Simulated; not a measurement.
in.yaml

```yaml
crystal:
  periodic: [false, false, false]
  atoms:
    - {symbol: P, position_ang: [0.000000, 0.740966, 1.629479]}
    - {symbol: Ge, position_ang: [0.000000, 0.156794, -1.006535]}
    - {symbol: Si, position_ang: [0.000000, -1.285717, 0.784652]}
    - {symbol: H, position_ang: [0.000000, 1.756057, 0.601480]}
basis:
  gaussian: {orbitals: cc-pVDZ}
total_charge: 1
magnetization: {spin_polarized: false, initial_magnetization: 3}
hamiltonian: {pseudopotentials: {relativity: scalar}}
correlation: {method: mp2, electrons: outside_noble_gas}
output: {forces: true}
```

```sh
$ dft run in.yaml --threads 1 --pin off --events-out ev --progress --plain --max-ram 2393MiB
```

Output:

```
751 factors; integrals over basis functions are off by at most 1.3e-3 eV
mean field evaluation 1: about -74110.7045 eV, gradient 1.3e1 eV
mean field evaluation 2: about -74110.7134 eV, gradient 1.3e1 eV
mean field evaluation 4: about -74111.9616 eV, gradient 2.1e0 eV
mean field evaluation 8: about -74112.0958 eV, gradient 4.6e-1 eV
mean field evaluation 16: about -74112.1634 eV, gradient 1.3e-1 eV
mean field evaluation 32: about -74113.0480 eV, gradient 7.7e-2 eV
mean field evaluation 64: about -74113.0481 eV, gradient 1.9e-6 eV
mean field evaluation 96: about -74113.0059 eV, gradient 1.6e0 eV
mean field evaluation 128: about -74112.1675 eV, gradient 5.7e-5 eV
mean field -74113.04811026 eV, -2723.6042824239 hartree, gradient 2.7e-6 eV, S^2 3.750000; 11 other end points of the search recorded, 0 dependent functions left out
mean field evaluation 160: about -74112.7165 eV, gradient 5.7e-1 eV
mean field evaluation 192: about -74113.3300 eV, gradient 1.2e0 eV
24 core orbitals not correlated: weight in the atoms' cores, before any rotation towards them, 1.000 or more for the frozen orbitals, at most 0.000 for the correlated occupied ones
reference -74113.04811026 eV, -2723.6042824239 hartree; 8, 5 occupied and 36, 39 virtual orbitals, 751 factors
second order -6.25032455 eV of doubles, -0.14867388 eV of singles
the calculation of the forces begins
Total energy: -74119.44710870 eV, -2723.8394412789 hartree
Relativity: scalar
Atom 0 at     0.000000     0.740966     1.629479 Å, force     0.000000     2.559270     2.053248 eV/Å
Atom 1 at     0.000000     0.156794    -1.006535 Å, force    -0.000000     0.080940    -1.558929 eV/Å
Atom 2 at     0.000000    -1.285717     0.784652 Å, force    -0.000000    -2.790092    -0.519698 eV/Å
Atom 3 at     0.000000     1.756057     0.601480 Å, force    -0.000000     0.149883     0.025379 eV/Å
Dipole moment:    -0.000000    -0.073429     0.151954 e Å
```

Forces (eV/Å):
```
P    0.000  2.559  2.053
Ge   0.000  0.081 -1.559
Si   0.000 -2.790 -0.520
H    0.000  0.150  0.025
```

Ran on 1 thread of Arm Neoverse V2, shared host: 16 s wall, 0.18 GiB peak host memory.
